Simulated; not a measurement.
# SiS: energies up the ladder, part 2 of 2

The task, for SiS: energies up the ladder.

Gaussian bases.

## 9. Single point, B2PLYP/def2-TZVPP

input.yaml

```yaml
crystal:
  periodic: [false, false, false]
  atoms:
    - { symbol: Si, position_ang: [0.0, 0.0, 0.03507713] }
    - { symbol: S, position_ang: [0.0, 0.0, 1.96485287] }
basis:
  gaussian: { orbitals: def2-TZVPP }
hamiltonian:
  xc: { name: B2PLYP }
```

The run is started by

```sh
$ dft run input.yaml --threads 2 --pin off --max-ram 5120MiB --backend cpu --events-out ev --progress --plain --runs-dir out
```

What it wrote:

```text
Warning: RAYON_NUM_THREADS=2 ignored (pool sized by the plan → 2); use --threads N
Engine: dft, x86_64-unknown-linux-gnu
Functional definition: B2PLYP
  parameter a = 0.53
  parameter c = 0.27
  exchange = (1 - a)*b88_x + a*exact_x
  correlation = (1 - c)*lyp_c + c*(mp2_os + mp2_ss)
490 factors; integrals over basis functions are off by at most 9.2e-4 eV
mean field evaluation 1: about -18703.2742 eV, gradient 2.1e1 eV
mean field evaluation 2: about -18703.2774 eV, gradient 2.1e1 eV
mean field evaluation 4: about -18704.6135 eV, gradient 3.0e0 eV
mean field evaluation 8: about -18704.6360 eV, gradient 3.8e-2 eV
mean field evaluation 16: about -18704.6360 eV, gradient 9.1e-7 eV
mean field -18704.63598049 eV, -687.3826938255 hartree, gradient 9.1e-7 eV, S^2 0.000000; 0 other end points of the search recorded, 0 dependent functions left out
10 core orbitals not correlated: weight in the atoms' cores, before any rotation towards them, 1.000 or more for the frozen orbitals, at most 0.000 for the correlated occupied ones
reference -18704.63608388 eV, -687.3826976247 hartree; 5, 5 occupied and 69, 69 virtual orbitals, 490 factors
second order -9.03929567 eV of doubles, -0.00000000 eV of singles
Total energy: -18707.07669370 eV, -687.4723883816 hartree
```

It took 1.2 s on 2 threads of Intel Xeon at 2.70GHz, shared host; peak memory 0.12 GiB.

## 10. Single point, LDA/def2-TZVPP

input.yaml, as its differences from that of step 9:

```diff
@@ -8,2 +8,2 @@
 hamiltonian:
-  xc: { name: B2PLYP }
+  xc: lda
```

The run is started by

```sh
$ dft run input.yaml --threads 2 --pin off --max-ram 5120MiB --backend cpu --events-out ev --progress --plain --runs-dir out
```

What it wrote:

```text
Warning: RAYON_NUM_THREADS=2 ignored (pool sized by the plan → 2); use --threads N
[... 1 set-up line as earlier in the session ...]
Functional definition: SPW92
  exchange = slater_x
  correlation = pw_c
572 factors; their error is unknown
mean field evaluation 1: about -18642.9990 eV, gradient 2.7e1 eV
mean field evaluation 2: about -18621.6019 eV, gradient 8.2e1 eV
mean field evaluation 4: about -18645.0231 eV, gradient 5.4e0 eV
mean field evaluation 8: about -18645.0798 eV, gradient 6.7e-2 eV
mean field -18645.07979874 eV, -685.1940445147 hartree, gradient 1.6e-5 eV, S^2 0.000000; 0 other end points of the search recorded, 0 dependent functions left out
reference -18645.07982105 eV, -685.1940453345 hartree; 15, 15 occupied and 69, 69 virtual orbitals, 572 factors
Total energy: -18645.07982105 eV, -685.1940453345 hartree
```

Run time: 0.57 s. Hardware: 2 threads of Intel Xeon at 2.70GHz, shared host; peak memory 0.1 GiB.

## 11. Single point, PBE0-D4/def2-SVP

input.yaml, as its differences from that of step 10:

```diff
@@ -6,4 +6,5 @@
 basis:
-  gaussian: { orbitals: def2-TZVPP }
+  gaussian: { orbitals: def2-SVP }
 hamiltonian:
-  xc: lda
+  xc: pbe0
+  dispersion: d4
```

The run is started by

```sh
$ dft run input.yaml --threads 2 --pin off --max-ram 5120MiB --backend cpu --events-out ev --progress --plain --runs-dir out
```

What it wrote:

```text
Warning: RAYON_NUM_THREADS=2 ignored (pool sized by the plan → 2); use --threads N
[... 7 set-up lines as earlier in the session ...]
324 factors; integrals over basis functions are off by at most 1.1e-3 eV
mean field evaluation 1: about -18698.8865 eV, gradient 1.8e1 eV
mean field evaluation 2: about -18692.6674 eV, gradient 4.6e1 eV
mean field evaluation 4: about -18700.0496 eV, gradient 1.2e0 eV
mean field evaluation 8: about -18700.0527 eV, gradient 3.0e-3 eV
mean field -18700.05273856 eV, -687.2142627913 hartree, gradient 3.3e-5 eV, S^2 0.000000; 0 other end points of the search recorded, 0 dependent functions left out
reference -18700.05275351 eV, -687.2142633404 hartree; 15, 15 occupied and 21, 21 virtual orbitals, 324 factors
Total energy: -18700.09038293 eV, -687.2156461961 hartree
```

Wall time 0.42 s (2 threads of Intel Xeon at 2.70GHz, shared host); peak memory 0.085 GiB.

## 12. Single point, PBE-D4/def2-SVP

input.yaml, as its differences from that of step 11:

```diff
@@ -8,3 +8,3 @@
 hamiltonian:
-  xc: pbe0
+  xc: pbe
   dispersion: d4
```

The run is started by

```sh
$ dft run input.yaml --threads 2 --pin off --max-ram 5120MiB --backend cpu --events-out ev --progress --plain --runs-dir out
```

What it wrote:

```text
Warning: RAYON_NUM_THREADS=2 ignored (pool sized by the plan → 2); use --threads N
[... 6 set-up lines as earlier in the session ...]
401 factors; their error is unknown
mean field evaluation 1: about -18697.3276 eV, gradient 2.0e1 eV
mean field evaluation 2: about -18679.0766 eV, gradient 7.2e1 eV
mean field evaluation 4: about -18698.6120 eV, gradient 3.2e0 eV
mean field evaluation 8: about -18698.5990 eV, gradient 4.0e-2 eV
mean field -18698.59896535 eV, -687.1608376110 hartree, gradient 1.8e-5 eV, S^2 0.000000; 0 other end points of the search recorded, 0 dependent functions left out
reference -18698.59898518 eV, -687.1608383397 hartree; 15, 15 occupied and 21, 21 virtual orbitals, 401 factors
Total energy: -18698.64422919 eV, -687.1625010264 hartree
```

Run time: 0.37 s. Hardware: 2 threads of Intel Xeon at 2.70GHz, shared host; peak memory 0.084 GiB.

## 13. Single point, CCSD(T)/def2-TZVPP

input.yaml, as its differences from that of step 12:

```diff
@@ -6,5 +6,4 @@
 basis:
-  gaussian: { orbitals: def2-SVP }
-hamiltonian:
-  xc: pbe
-  dispersion: d4
+  gaussian: { orbitals: def2-TZVPP }
+correlation:
+  method: ccsd_t
```

The run is started by

```sh
$ dft run input.yaml --threads 2 --pin off --max-ram 5120MiB --backend cpu --events-out ev --progress --plain --runs-dir out
```

What it wrote:

```text
Warning: RAYON_NUM_THREADS=2 ignored (pool sized by the plan → 2); use --threads N
[... 1 set-up line as earlier in the session ...]
Functional definition: HF
  exchange = exact_x
  correlation = 0
490 factors; integrals over basis functions are off by at most 9.2e-4 eV
mean field evaluation 1: about -18679.3269 eV, gradient 1.8e1 eV
mean field evaluation 2: about -18679.3325 eV, gradient 1.8e1 eV
mean field evaluation 4: about -18680.5031 eV, gradient 1.5e0 eV
mean field evaluation 8: about -18680.5162 eV, gradient 6.3e-5 eV
mean field evaluation 16: about -18680.4967 eV, gradient 1.5e0 eV
mean field -18680.51617181 eV, -686.4963072053 hartree, gradient 3.0e-6 eV, S^2 0.000000; 0 other end points of the search recorded, 0 dependent functions left out
10 core orbitals not correlated: weight in the atoms' cores, before any rotation towards them, 1.000 or more for the frozen orbitals, at most 0.000 for the correlated occupied ones
reference -18680.51617181 eV, -686.4963072053 hartree; 5, 5 occupied and 69, 69 virtual orbitals, 490 factors
second order -7.07342316 eV of doubles, -0.00000000 eV of singles
cycle   1  -7.35685629 eV  change   -2.8e-1 eV  update   9.3e-2
cycle   2  -7.59979685 eV  change   -2.4e-1 eV  update   3.2e-2
cycle   3  -7.68202628 eV  change   -8.2e-2 eV  update   2.0e-2
cycle   4  -7.67410205 eV  change    7.9e-3 eV  update   5.0e-3
cycle   5  -7.67381606 eV  change    2.9e-4 eV  update   2.2e-3
cycle   6  -7.67369028 eV  change    1.3e-4 eV  update   6.3e-4
cycle   7  -7.67362697 eV  change    6.3e-5 eV  update   1.5e-4
cycle   8  -7.67367339 eV  change   -4.6e-5 eV  update   4.6e-5
cycle   9  -7.67366176 eV  change    1.2e-5 eV  update   1.2e-5
cycle  10  -7.67365694 eV  change    4.8e-6 eV  update   3.0e-6
perturbative correction -0.48388640 eV, -0.0177824971 hartree
Total energy: -18688.67371514 eV, -686.7960913935 hartree
```

It took 1.9 s on 2 threads of Intel Xeon at 2.70GHz, shared host; peak memory 0.17 GiB.

## 14. Single point, CCSD(T)/def2-QZVPP

input.yaml, as its differences from that of step 13:

```diff
@@ -6,3 +6,3 @@
 basis:
-  gaussian: { orbitals: def2-TZVPP }
+  gaussian: { orbitals: def2-QZVPP.json }
 correlation:
```

The run is started by

```sh
$ dft run input.yaml --threads 2 --pin off --max-ram 5120MiB --backend cpu --events-out ev --progress --plain --runs-dir out
```

What it wrote:

```text
Warning: RAYON_NUM_THREADS=2 ignored (pool sized by the plan → 2); use --threads N
[... 4 set-up lines as earlier in the session ...]
830 factors; integrals over basis functions are off by at most 7.8e-4 eV
mean field evaluation 1: about -18679.8468 eV, gradient 1.8e1 eV
mean field evaluation 2: about -18679.8483 eV, gradient 1.8e1 eV
mean field evaluation 4: about -18681.0238 eV, gradient 1.6e0 eV
mean field evaluation 8: about -18681.0374 eV, gradient 1.2e-1 eV
mean field evaluation 16: about -18680.5267 eV, gradient 1.3e1 eV
mean field -18681.03745951 eV, -686.5154641749 hartree, gradient 1.5e-6 eV, S^2 0.000000; 0 other end points of the search recorded, 0 dependent functions left out
10 core orbitals not correlated: weight in the atoms' cores, before any rotation towards them, 1.000 or more for the frozen orbitals, at most 0.000 for the correlated occupied ones
reference -18681.03745951 eV, -686.5154641749 hartree; 5, 5 occupied and 125, 125 virtual orbitals, 830 factors
second order -7.68526942 eV of doubles, -0.00000000 eV of singles
cycle   1  -7.86155019 eV  change   -1.8e-1 eV  update   9.1e-2
cycle   2  -8.10244374 eV  change   -2.4e-1 eV  update   3.2e-2
cycle   3  -8.18658225 eV  change   -8.4e-2 eV  update   1.9e-2
cycle   4  -8.17793717 eV  change    8.6e-3 eV  update   4.7e-3
cycle   5  -8.17714225 eV  change    7.9e-4 eV  update   2.2e-3
cycle   6  -8.17717897 eV  change   -3.7e-5 eV  update   6.5e-4
cycle   7  -8.17703340 eV  change    1.5e-4 eV  update   1.7e-4
cycle   8  -8.17709047 eV  change   -5.7e-5 eV  update   5.2e-5
cycle   9  -8.17708436 eV  change    6.1e-6 eV  update   1.4e-5
cycle  10  -8.17707599 eV  change    8.4e-6 eV  update   3.9e-6
perturbative correction -0.54166222 eV, -0.0199057193 hartree
Total energy: -18689.75619771 eV, -686.8358718942 hartree
```

Wall time 6.4 s (2 threads of Intel Xeon at 2.70GHz, shared host); peak memory 0.54 GiB.

## 15. Extrapolation to the basis-set limit

CCSD(T)/CBS estimate, frozen core: CCSD(T) correlation extrapolated, from def2-TZVPP and def2-QZVPP: mean field -18681.1093 eV, total -18690.2437 eV. The exponents are 7.88 (mean field) and 2.97 (correlation).

## 16. Geometries side by side

| level | Si1–S2 (Å) | rotational constants (MHz) | dipole (D) | highest frequency (cm⁻¹) | CPU time |
| --- | --- | --- | --- | --- | --- |
| PBE0-D4/def2-TZVPP | 1.9298 | 9095.3 | 1.73 | 766 | 5.9 s |

Constants are for the commonest isotopes at the equilibrium geometry; times are CPU times of the relaxations.

## 17. Total energies

| level | energy (eV) | CPU time |
| --- | --- | --- |
| PBE-D4/def2-TZVPP | -18705.1335 | 0.93 s |
| r2SCAN-D4/def2-TZVPP | -18712.1059 | 2 s |
| B3LYP-D4/def2-TZVPP | -18714.7362 | 1.5 s |
| wB97M-V/def2-TZVPP | -18712.7565 | 3.6 s |
| B2PLYP/def2-TZVPP | -18707.0767 | 2 s |
| LDA/def2-TZVPP | -18645.0798 | 0.84 s |
| PBE0-D4/def2-SVP | -18700.0904 | 0.63 s |
| PBE-D4/def2-SVP | -18698.6442 | 0.49 s |
| CCSD(T)/def2-TZVPP | -18688.6737 | 3.1 s |
| CCSD(T)/def2-QZVPP | -18689.7562 | 12 s |
| CCSD(T)/CBS | -18690.2437 | - |

## 18. Outcome

What follows sums up all 2 parts.

```
                         quantity          value
     Si1–S2 at PBE0-D4/def2-TZVPP        1.930 Å
frequencies at PBE0-D4/def2-TZVPP       766 cm⁻¹
            energy at CCSD(T)/CBS  -18690.244 eV
```

**Reading.** No mode is imaginary, so the geometry is a minimum. These totals serve in differences with atoms or fragments at the same level; alone they don't rank the methods. A T1 diagnostic of 0.022 (charge +0) lies over the usual mark for one of the runs, a hint of some multireference character there.
